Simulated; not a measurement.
We consider litharge SnO, described by dielectric-dependent PBE hybrid (PAW).

Run with plane-wave cutoff 460 eV, 8×8×6 k mesh (along the axes of the cell as run), Fermi–Dirac smearing 0.01 eV, exact-exchange fraction 0.127 as found, scalar-relativistic PAW data made under PBE.

Cell (measured lattice):

```
SnO
1.0
    3.80100     0.00000     0.00000
    0.00000     3.80100     0.00000
    0.00000     0.00000     4.83500
Sn O
2 2
Cartesian
  1.90050   0.00000   3.68959
  0.00000   1.90050   1.14541
  1.90050   1.90050   0.00000
  0.00000   0.00000   0.00000
```

### Question
Estimate the band gap, smallest direct gap on the k points sampled and direct gap at Γ that the calculation returns.

### Answer

band gap: 0.55 eV
smallest direct gap on the k points sampled: 2.65 eV
direct gap at Γ: 2.78 eV

Note: cell and atoms aren't relaxed at this level (largest force component 0.16 eV/Å, pressure 2.4 GPa).

Spin–orbit coupling is not included.
